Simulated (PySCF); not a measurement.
**One shape, several levels: HNC (hydrogen isocyanide)**

We compute a comparison of 6 runs (HF/def2-SVP, HF/cc-pVTZ, B3LYP/6-31G*, PBE0/def2-SVP, TPSS/cc-pVDZ) of HNC (hydrogen isocyanide). The job is set up through a Python script.

The calculation is run with PySCF 2.14.0.

**1. Starting point**

HNC has 3 atoms, charge 0, and is taken as a singlet. SMILES: `[C-]#[NH+]`. Geometry: relaxed at PBE0-D4/def2-TZVP.

Bond lengths: C1–N2 1.163 Å, N2–H3 0.997 Å. Angles: C1–N2–H3 180.0°.

**2. Energy and gradient at HF/def2-SVP (run 1)**

calc.py reads:

```python
import pyscf.grad
from pyscf import gto, scf

mol = gto.Mole()
mol.atom = [
    ('C', (-0.623470, 0.883520, -0.241540)),
    ('N', (0.031410, -0.044070, 0.012200)),
    ('H', (0.592060, -0.839450, 0.229340)),
]
mol.charge = 0
mol.basis = 'def2-svp'
mol.verbose = 3
mol.max_memory = 1860
mol.build()

myscf = scf.RHF(mol)
myscf.conv_tol = 1e-10
myscf.kernel()
if not myscf.converged:
    myscf = myscf.newton().run(myscf.mo_coeff, myscf.mo_occ)

energy = myscf.e_tot
print('Final energy', energy)
grad = myscf.Gradients().kernel()
myscf.analyze()
```

Command:

```
$ OMP_NUM_THREADS=1 python calc.py
```

What it wrote:

```text
converged SCF energy = -92.7854333780391
Final energy -92.78543337803913
--------------- RHF gradients ---------------
         x                y                z
0 C    -0.0169223762     0.0239488040    -0.0065582080
1 N     0.0130514206    -0.0184332295     0.0050606884
2 H     0.0038709556    -0.0055155744     0.0014975196
----------------------------------------------
**** MO energy ****
MO #1   energy= -15.607075174581   occ= 2
MO #2   energy= -11.2969818495625  occ= 2
MO #3   energy= -1.25226383117011  occ= 2
MO #4   energy= -0.871351195650002 occ= 2
MO #5   energy= -0.52251053525309  occ= 2
MO #6   energy= -0.522510511473157 occ= 2
MO #7   energy= -0.48132535624379  occ= 2
MO #8   energy= 0.173135534129299  occ= 0
MO #9   energy= 0.191861845001278  occ= 0
MO #10  energy= 0.191861877787459  occ= 0
MO #11  energy= 0.398182081803337  occ= 0
MO #12  energy= 0.584280341195542  occ= 0
MO #13  energy= 0.662277546276852  occ= 0
MO #14  energy= 0.713815560176396  occ= 0
MO #15  energy= 0.713815562060869  occ= 0
MO #16  energy= 1.02371530560845   occ= 0
MO #17  energy= 1.02371551446085   occ= 0
MO #18  energy= 1.03963253135965   occ= 0
MO #19  energy= 1.29088506977839   occ= 0
MO #20  energy= 1.50066005050864   occ= 0
MO #21  energy= 1.58272709528485   occ= 0
MO #22  energy= 1.58273052054051   occ= 0
MO #23  energy= 1.90950948130276   occ= 0
MO #24  energy= 1.90950948130277   occ= 0
MO #25  energy= 2.17360947082321   occ= 0
MO #26  energy= 2.17360966488373   occ= 0
MO #27  energy= 2.47196410140315   occ= 0
MO #28  energy= 2.54225634346205   occ= 0
MO #29  energy= 2.5422563434631    occ= 0
MO #30  energy= 2.93361392980004   occ= 0
MO #31  energy= 3.34869934056169   occ= 0
MO #32  energy= 3.34869977847362   occ= 0
MO #33  energy= 4.23180794966464   occ= 0
 ** Mulliken atomic charges  **
charge of    0C =     -0.01427
charge of    1N =     -0.27334
charge of    2H =      0.28761
Dipole moment(X, Y, Z, Debye):  1.67035, -2.36866,  0.64700
```

Wall time 0.74 s (1 thread of Intel Xeon Platinum 8488C (Sapphire Rapids), shared host); peak memory 0.12 GiB.

**3. Energy and gradient at HF/cc-pVTZ (run 2)**

run.py reads:

```python
# hydrogen isocyanide
import pyscf.grad
from pyscf import gto

system = gto.M(
    atom='''
C   -0.623470   0.883520  -0.241540
N    0.031410  -0.044070   0.012200
H    0.592060  -0.839450   0.229340
''',
    verbose=4,
    max_memory=1860,
    basis='cc-pvtz',
)

myscf = system.RHF()
myscf.conv_tol = 1e-10
myscf.kernel()
if not myscf.converged:
    myscf = myscf.newton().run(myscf.mo_coeff, myscf.mo_occ)

e_tot = myscf.e_tot
print('E = %.10f Eh' % e_tot)
grad = myscf.Gradients().kernel()
dip = myscf.dip_moment()
pop, q = myscf.mulliken_pop()
```

Command:

```
$ OMP_NUM_THREADS=1 python run.py
```

What it wrote:

```text
PySCF version 2.14.0

[INPUT] num. atoms = 3
[INPUT] num. electrons = 14
[INPUT] charge = 0
[INPUT] spin (= nelec alpha-beta = 2S) = 0
[INPUT] symmetry False subgroup None
[INPUT] Mole.unit = angstrom
[INPUT] Symbol           X                Y                Z      unit          X                Y                Z       unit  Magmom
[INPUT]  1 C     -0.623470000000   0.883520000000  -0.241540000000 AA   -1.178187546883   1.669610825576  -0.456444448127 Bohr   0.0
[INPUT]  2 N      0.031410000000  -0.044070000000   0.012200000000 AA    0.059356297573  -0.083280230310   0.023054658720 Bohr   0.0
[INPUT]  3 H      0.592060000000  -0.839450000000   0.229340000000 AA    1.118831249310  -1.586330595266   0.433389789408 Bohr   0.0

nuclear repulsion = 24.2874145829517
number of shells = 24
number of NR pGTOs = 100
number of NR cGTOs = 74
basis = cc-pvtz
ecp = {}

[... 37 lines left out ...]
converged SCF energy = -92.8926993427883
[... 10 lines left out ...]
Dipole moment(X, Y, Z, Debye):  1.64140, -2.32762,  0.63579
[... 39 lines left out ...]
pop of  1 N 3py           0.58495
pop of  1 N 3pz           0.62813
pop of  1 N 4px           0.30851
pop of  1 N 4py           0.18904
pop of  1 N 4pz           0.40917
pop of  1 N 3dxy          0.00217
pop of  1 N 3dyz          0.00108
pop of  1 N 3dz^2         0.00079
pop of  1 N 3dxz          0.00057
pop of  1 N 3dx2-y2       0.00144
pop of  1 N 4dxy          0.00574
pop of  1 N 4dyz          0.00466
pop of  1 N 4dz^2         0.00239
pop of  1 N 4dxz          0.00249
pop of  1 N 4dx2-y2       0.00658
pop of  1 N 4f-3          0.00166
pop of  1 N 4f-2          0.00105
pop of  1 N 4f-1          0.00068
pop of  1 N 4f+0          0.00057
pop of  1 N 4f+1          0.00037
pop of  1 N 4f+2          0.00033
pop of  1 N 4f+3          0.00103
pop of  2 H 1s            0.24018
pop of  2 H 2s            0.37771
pop of  2 H 3s            0.03606
pop of  2 H 2px           0.00517
pop of  2 H 2py           0.00838
pop of  2 H 2pz           0.00248
pop of  2 H 3px           0.01330
pop of  2 H 3py           0.01081
pop of  2 H 3pz           0.01540
pop of  2 H 3dxy          0.00127
pop of  2 H 3dyz          0.00055
pop of  2 H 3dz^2         0.00045
pop of  2 H 3dxz          0.00029
pop of  2 H 3dx2-y2       0.00072
 ** Mulliken atomic charges  **
charge of    0C =     -0.13824
charge of    1N =     -0.14901
charge of    2H =      0.28725
```

It took 2.1 s on 1 thread of Intel Xeon Platinum 8488C (Sapphire Rapids), shared host; peak memory 0.15 GiB.

Run 3 isn't shown in full; the table further down has it.

**4. Energy and forces at B3LYP/6-31G(d) (Cartesian functions) (run 4)**

run.py reads:

```python
import pyscf.grad
from pyscf import gto, dft

mol = gto.M(
    atom='''
C     -1.178188     1.669611    -0.456444
N      0.059356    -0.083280     0.023055
H      1.118831    -1.586331     0.433390
''',
    unit='bohr',
    spin=0,
    basis='6-31g*',
    charge=0,
    verbose=4,
    cart=True,
    max_memory=1860,
)

mf = dft.RKS(mol, xc='b3lyp')
mf.conv_tol = 1e-10
mf.grids.level = 5
mf.kernel()
if not mf.converged:
    mf = mf.newton().run(mf.mo_coeff, mf.mo_occ)

e_final = mf.e_tot
print('E(%s) = %.9f' % ('B3LYP', e_final))
grad = mf.Gradients().kernel()
mf.analyze()
```

Command:

```
$ OMP_NUM_THREADS=1 python run.py
```

What it wrote:

```text
PySCF version 2.14.0

[INPUT] num. atoms = 3
[INPUT] num. electrons = 14
[INPUT] charge = 0
[INPUT] spin (= nelec alpha-beta = 2S) = 0
[INPUT] symmetry False subgroup None
[INPUT] Mole.unit = bohr
[INPUT] Cartesian GTO integrals (6d 10f)
[INPUT] Symbol           X                Y                Z      unit          X                Y                Z       unit  Magmom
[INPUT]  1 C     -0.623470239779   0.883520092301  -0.241539762861 AA   -1.178188000000   1.669611000000  -0.456444000000 Bohr   0.0
[INPUT]  2 N      0.031409842531  -0.044069878125   0.012200180598 AA    0.059356000000  -0.083280000000   0.023055000000 Bohr   0.0
[INPUT]  3 H      0.592059868071  -0.839450214176   0.229340111441 AA    1.118831000000  -1.586331000000   0.433390000000 Bohr   0.0

nuclear repulsion = 24.2874132266562
number of shells = 14
number of NR pGTOs = 60
number of NR cGTOs = 32
basis = 6-31g*
ecp = {}

[... 62 lines left out ...]
Total Energy =                         -93.395739029079294
[... 3 lines left out ...]
Two-electron Coulomb Energy =           68.398506974322999
[... 5 lines left out ...]
MO #3   energy= -0.946789136973695 occ= 2
[... 3 lines left out ...]
MO #7   energy= -0.309770541479176 occ= 2
[... 3 lines left out ...]
MO #11  energy= 0.348304167646569  occ= 0
[... 3 lines left out ...]
MO #15  energy= 0.637064343070138  occ= 0
[... 3 lines left out ...]
MO #19  energy= 1.1756362493516    occ= 0
[... 3 lines left out ...]
MO #23  energy= 1.51781823720345   occ= 0
[... 3 lines left out ...]
MO #27  energy= 2.38800964870318   occ= 0
[... 3 lines left out ...]
MO #31  energy= 3.87341339181502   occ= 0
MO #32  energy= 3.99731308494948   occ= 0
 ** Mulliken pop on meta-lowdin orthogonal AOs  **
 ** Mulliken pop  **
pop of  0  C 1s           1.99988
pop of  0  C 2s           1.57717
pop of  0  C 3s           0.01666
pop of  0  C 2px          0.80647
pop of  0  C 2py          0.99008
pop of  0  C 2pz          0.65158
pop of  0  C 3px          0.00591
pop of  0  C 3py          0.00922
pop of  0  C 3pz          0.00311
pop of  0  C 3dxx         0.00193
pop of  0  C 3dxy         0.00345
pop of  0  C 3dxz         0.00123
pop of  0  C 3dyy         0.00146
pop of  0  C 3dyz         0.00229
pop of  0  C 3dzz         0.00243
pop of  1  N 1s           1.99991
pop of  1  N 2s           1.18467
pop of  1  N 3s           0.00537
pop of  1  N 2px          1.33406
pop of  1  N 2py          1.29921
pop of  1  N 2pz          1.36334
pop of  1  N 3px          0.00334
pop of  1  N 3py          0.00591
pop of  1  N 3pz          0.00120
pop of  1  N 3dxx         0.00042
pop of  1  N 3dxy         0.00385
pop of  1  N 3dxz         0.00048
pop of  1  N 3dyy         0.00064
pop of  1  N 3dyz         0.00092
pop of  1  N 3dzz         0.00134
pop of  2  H 1s           0.70463
pop of  2  H 2s           0.01785
 ** Mulliken atomic charges  **
charge of    0C =     -0.07286
charge of    1N =     -0.20467
charge of    2H =      0.27753
Dipole moment(X, Y, Z, Debye):  1.67229, -2.37129,  0.64776
```

It took 2.6 s on 1 thread of Intel Xeon Platinum 8488C (Sapphire Rapids), shared host; peak memory 0.37 GiB.

Run 5 isn't shown in full; the table further down has it.

**5. Energy and forces at TPSS/cc-pVDZ (run 6)**

run.py reads:

```python
# hydrogen isocyanide
import pyscf.grad
from pyscf import gto, dft

system = gto.M(
    atom='''
C       -0.623470       0.883520      -0.241540
N        0.031410      -0.044070       0.012200
H        0.592060      -0.839450       0.229340
''',
    basis='cc-pvdz',
    max_memory=1860,
    verbose=3,
)

mf = dft.RKS(system)
mf.xc = 'tpss'
mf.grids.level = 5
mf.conv_tol = 1e-10
mf.kernel()
if not mf.converged:
    mf = mf.newton().run(mf.mo_coeff, mf.mo_occ)

e_tot = mf.e_tot
print(f'total energy: {e_tot:.8f} hartree')
grad = mf.Gradients().kernel()
mf.analyze()
```

Command:

```
$ OMP_NUM_THREADS=1 python run.py
```

What it wrote:

```text
converged SCF energy = -93.4193755170862
total energy: -93.41937552 hartree
--------------- RKS gradients ---------------
         x                y                z
0 C     0.0277010776    -0.0392555617     0.0107323618
1 N    -0.0216319515     0.0306597194    -0.0083806581
2 H    -0.0060706404     0.0085949818    -0.0023536295
----------------------------------------------
**** MO energy ****
MO #1   energy= -14.1529401116043  occ= 2
MO #2   energy= -10.0415459382899  occ= 2
MO #3   energy= -0.88524947698378  occ= 2
MO #4   energy= -0.617163012260935 occ= 2
MO #5   energy= -0.33670101137322  occ= 2
MO #6   energy= -0.336700886066785 occ= 2
MO #7   energy= -0.272153668537479 occ= 2
MO #8   energy= -0.0032534109765027 occ= 0
MO #9   energy= -0.00325322981781957 occ= 0
MO #10  energy= 0.0366204968962216 occ= 0
MO #11  energy= 0.290485434642528  occ= 0
MO #12  energy= 0.370723415467335  occ= 0
MO #13  energy= 0.479604891609735  occ= 0
MO #14  energy= 0.479604952601565  occ= 0
MO #15  energy= 0.589081986420184  occ= 0
MO #16  energy= 0.717742064486946  occ= 0
MO #17  energy= 0.717742191095444  occ= 0
MO #18  energy= 0.806884310707523  occ= 0
MO #19  energy= 1.09914355164844   occ= 0
MO #20  energy= 1.09914362302213   occ= 0
MO #21  energy= 1.10089864435606   occ= 0
MO #22  energy= 1.10089997070406   occ= 0
MO #23  energy= 1.16920005070782   occ= 0
MO #24  energy= 1.31084900228808   occ= 0
MO #25  energy= 1.57961376332017   occ= 0
MO #26  energy= 1.57961398870738   occ= 0
MO #27  energy= 1.79436999961689   occ= 0
MO #28  energy= 1.79437004852038   occ= 0
MO #29  energy= 1.96522752479444   occ= 0
MO #30  energy= 2.20213456080508   occ= 0
MO #31  energy= 2.51004748537077   occ= 0
MO #32  energy= 2.51004786510564   occ= 0
MO #33  energy= 3.52429996242556   occ= 0
 ** Mulliken atomic charges  **
charge of    0C =     -0.08424
charge of    1N =     -0.18669
charge of    2H =      0.27093
Dipole moment(X, Y, Z, Debye):  1.74769, -2.47791,  0.67699
```

Run time: 3.9 s. Hardware: 1 thread of Intel Xeon Platinum 8488C (Sapphire Rapids), shared host; peak memory 0.38 GiB.

**6. The series**

| run | level | integration grid | Cartesian functions | energy (Eh) | dipole moment (D) | HOMO energy (eV) | LUMO energy (eV) | wall time |
| --- | --- | --- | --- | --- | --- | --- | --- | --- |
| 1 | HF/def2-SVP | – | no | -92.785433 | 2.97 | -13.10 | 4.71 | 0.74 s |
| 2 | HF/cc-pVTZ | – | no | -92.892699 | 2.92 | -13.29 | 3.59 | 2.1 s |
| 3 | B3LYP/6-31G* (spherical functions) | 5 | no | -93.393081 | 2.98 | -8.41 | 0.86 | 2.5 s |
| 4 | B3LYP/6-31G* (Cartesian functions) | 5 | yes | -93.395739 | 2.97 | -8.43 | 0.85 | 2.6 s |
| 5 | PBE0/def2-SVP | 5 | no | -93.215225 | 3.15 | -8.87 | 0.80 | 2.4 s |
| 6 | TPSS/cc-pVDZ | 5 | no | -93.419376 | 3.11 | -7.41 | -0.09 | 3.9 s |

**7. Results**

```
                       quantity         value
            run 6: total energy  -93.41938 Eh
           run 6: dipole moment        3.11 D
             run 6: HOMO energy      -7.41 eV
             run 6: LUMO energy      -0.09 eV
           run 6: HOMO–LUMO gap       7.32 eV
run 6: largest force on an atom    2.531 eV/Å
```

The dipole moment (its size) runs from 2.92 D (HF/cc-pVTZ) to 3.15 D (PBE0/def2-SVP). The two ends differ in method and basis. The HOMO–LUMO gap runs from 7.32 eV (TPSS/cc-pVDZ) to 17.81 eV (HF/def2-SVP). Totals of different functionals can't be ranked against each other. All runs together took 14 s, the longest 3.9 s.
